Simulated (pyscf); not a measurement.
# Routes from HAs=AsH + hydrogen (H₂)

Candidate steps break at most two bonds and form at most two. Each was searched with GFN2-xTB (tblite) first. Structures and frequencies: ωB97X-D3(BJ)/def2-SVP in PySCF. Energies: ωB97M-D3(BJ)/def2-TZVP, kJ/mol, from the separated reactants, singlet surface; ΔG‡ with ideal gas, 1 atm, RRHO with modes under 100 cm⁻¹ raised to 100, one conformer, R ln 2 for chiral ones without a mode under 150 cm⁻¹.

| products | type | ΔE‡ | ΔE | ΔG‡ 298 K | ΔG‡ 900 K | ν‡ (cm⁻¹) |
|---|---|---|---|---|---|---|
| H₂As–AsH₂ | addition across a multiple bond or ene-type step | 241.7 | -98.8 | 272.5 | 340.7 | 1063i |
| HAs=AsH + H₂ | four-centre exchange | 244.2 | 0.0 | 270.9 | 337.8 | 2079i |

Plain bond fissions and candidates not yet searched are not listed, and one of them may be faster. Each barrier is that of the saddle found; lower ones may exist. HAs=AsH is taken as the trans isomer in all energies, so the exchange has ΔE = 0 by definition; downhill from each saddle, one end is a higher-lying form of HAs=AsH + H₂. The closed-shell reference of the saddle to H₂As–AsH₂ is unstable to symmetry breaking, so its barrier is uncertain and the small gap between the two barriers doesn't settle their order. Elements up to Kr have no core potential and no relativistic terms here.
